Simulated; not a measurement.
One change: `CC(C)CCS` becomes `C=CCC(C)C`.

PBE0-D4/def2-TZVP geometries, multiplicity 1. Each molecule was computed in one conformer, which needn't be the lowest.

```
                                        property  `CC(C)CCS`
             LUMO energy (B3LYP/def2-TZVPP) / eV        0.25
size of the dipole moment (B3LYP/def2-TZVPP) / D        1.45
               HOMO energy (PBE/def2-TZVPP) / eV       -5.48
           LUMO energy (ωB97M-V/def2-TZVPP) / eV        2.20
  size of the dipole moment (PBE/def2-TZVPP) / D        1.45
         HOMO–LUMO gap (ωB97M-V/def2-TZVPP) / eV       11.17
```

(1) What does the change do to each property? (Best estimate.)

## Answers

(1) Computed: 
| property | `C=CCC(C)C` | shift |
| --- | --- | --- |
| LUMO energy (B3LYP/def2-TZVPP) / eV | 0.07 | -0.18 |
| size of the dipole moment (B3LYP/def2-TZVPP) / D | 0.44 | -1.01 |
| HOMO energy (PBE/def2-TZVPP) / eV | -6.22 | -0.74 |
| LUMO energy (ωB97M-V/def2-TZVPP) / eV | 2.28 | 0.08 |
| size of the dipole moment (PBE/def2-TZVPP) / D | 0.46 | -0.99 |
| HOMO–LUMO gap (ωB97M-V/def2-TZVPP) / eV | 11.87 | 0.70 |

With PBE0 the HOMO falls by 0.61 eV and the LUMO falls by 0.23 eV, so the gap widens by about 0.38 eV. PBE moves the HOMO by -0.74 eV and ωB97M-V by -0.63 eV. Dipoles are sizes alone; their direction can turn.

B3LYP here is the variant with VWN-RPA as its local correlation; programs differ in this.

Positive LUMOs are unbound, so they and the gaps depend on the basis.

Wall times of runs on species here (18 atoms): PBE0-D4/def2-TZVPP single point (2 runs), 3.7 to 7.5 s each; B97M-V/def2-TZVPP single point, 6 s; wB97M-V/def2-TZVPP single point (2 runs), 8.5 to 9.5 s each; PBE0-D4/def2-TZVP relaxation (2 runs), 11 to 17 s each. They ran on one NVIDIA H100 GPU, with 2 threads of AMD EPYC 7R13. The hosts and some GPUs were shared, and the program was a development build.
